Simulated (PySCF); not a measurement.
Compound: 1,3,5-trioxane, C3H6O3.
Numbering: `[CH2:1]1[O:2][CH2:3][O:4][CH2:5][O:6]1`

Probes without a nucleus sit at each ring's centroid and 1 Å off its mean plane on both sides; NICS is minus the shielding there, NICSzz its component along the normal. Level: GIAO PBE0/pcSseg-2 (PySCF, non-relativistic, gas phase) on the PBE0-D3(BJ)/def2-TZVP geometry, one conformer.

Ring bond lengths (Å), with Mayer bond orders in brackets: C1–O2 1.399 (0.97), O2–C3 1.398 (0.97), C3–O4 1.399 (0.97), O4–C5 1.398 (0.97), C5–O6 1.399 (0.97), O6–C1 1.398 (0.97).

Q: What do the NICS probes read (ppm)?

A: 
| ring | type | NICS(0) | NICS(1), two faces | NICS(1)zz, two faces | rms pucker (Å) | centre to ring atoms, mean (Å) |
| --- | --- | --- | --- | --- | --- | --- |
| C1–O2–C3–O4–C5–O6 | 6-membered ring with 3 O; formal bonds all single | -1.5 | -0.9 / -0.2 | 2.3 / 4.2 | 0.22 | 1.34 |

Q: What do they say, and how far can they be read as aromaticity?

A: 
- C1–O2–C3–O4–C5–O6: mean NICS(1)zz 3.2 ppm, deshielded. C1, C3, C5 have four or more neighbours, so the value isn't read as a sign of a π ring current.

Q: Give the inner angles of the rings and the Hirshfeld charges of the ring atoms.

A: 
- C1–O2–C3–O4–C5–O6: C1 111.5° (+0.057 e), O2 109.5° (-0.153 e), C3 111.5° (+0.057 e), O4 109.5° (-0.153 e), C5 111.5° (+0.057 e), O6 109.5° (-0.153 e); sum 663.0° against 720° for a flat convex ring.

Q: What are the shieldings of the ring atoms and their hydrogens in the same run (means over atoms taken as equivalent)?

A: 
```csv
atoms,environment,σ isotropic (ppm)
C1 (×3),sp3 carbon bearing two oxygens,86.6
O2 (×3),cyclic ether oxygen,224.6
H on C1 (×6),methylene hydrogen,26.43
```

Timing: the PBE0/pcSseg-2 NMR shielding run behind this (12 atoms in its input) took 13 s of wall time on 2 threads of AMD EPYC 9R45, with a peak memory of 1.9 GiB. The host was shared with other jobs, which can slow a run.
